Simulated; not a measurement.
A run for the program: R-wB97M-V/def2-TZVPPD on H2S (SMILES S) with ghost functions, monomers drawn apart or pushed together. Files ending in .json are basis or fitting sets from the Basis Set Exchange.

Input:
```yaml
crystal:
  periodic: [false, false, false]
  atoms:
    - {symbol: S, position_ang: [0.14783482, 0.12317471, -0.19878010]}
    - {symbol: H, position_ang: [0.90338942, 0.48977931, 0.84802223]}
    - {symbol: H, position_ang: [-0.29284410, -0.97515933, 0.43460213]}
basis:
  gaussian:
    orbitals: def2-TZVPPD.json
    ghost_atoms:
      - {symbol: C, position_ang: [-0.80078901, -0.13918066, 3.45147725]}
      - {symbol: C, position_ang: [0.72485312, -0.10422232, 3.45896452]}
      - {symbol: H, position_ang: [-1.19996184, 0.13954065, 2.47460400]}
      - {symbol: H, position_ang: [-1.21509709, 0.55443619, 4.18554277]}
      - {symbol: H, position_ang: [-1.17546961, -1.13600519, 3.69265150]}
      - {symbol: H, position_ang: [1.14501873, -0.81049283, 2.73949142]}
      - {symbol: H, position_ang: [1.12477425, -0.36463622, 4.44076392]}
      - {symbol: H, position_ang: [1.10008875, 0.89021430, 3.20690233]}
hamiltonian:
  xc: {name: wB97M-V}
scf: {lower_state_search: off}
```

It printed:

```
WARN dft: RAYON_NUM_THREADS=1 ignored (pool sized by the plan → 1); use --threads N
Functional definition: wB97M-V
these checks for a lower state are left out or cut short: stability, starts, cluster_reference, orbital_swaps, neighbouring_geometries, increment
integrals: 0.22 GiB planned
1060 factors; their error is unknown
integrals: 0.26 GiB planned
359 factors; integrals over basis functions are off by at most 3.7e-5 eV
mean field: 1.76 GiB planned
mean field evaluation 1: about -10867.1496 eV, gradient 1.0e1 eV
mean field evaluation 2: about -10867.4401 eV, gradient 6.8e0 eV
mean field evaluation 4: about -10867.5317 eV, gradient 2.0e-1 eV
mean field evaluation 8: about -10867.5462 eV, gradient 1.0e-2 eV
mean field evaluation 16: about -10867.5462 eV, gradient 4.6e-6 eV
mean field -10867.54622281 eV, -399.3749574008 hartree, gradient 4.6e-6 eV, S^2 0.000000; 0 other end points of the search recorded, 0 dependent functions left out
reference -10867.54628740 eV, -399.3749597746 hartree; 9, 9 occupied and 252, 252 virtual orbitals, 1060 factors
Total energy: -10867.54628740 eV, -399.3749597746 hartree
Checks for a lower state left out: stability, starts, cluster_reference, orbital_swaps, neighbouring_geometries, increment
```

The run converged.

Cost: roughly 6 core-seconds.
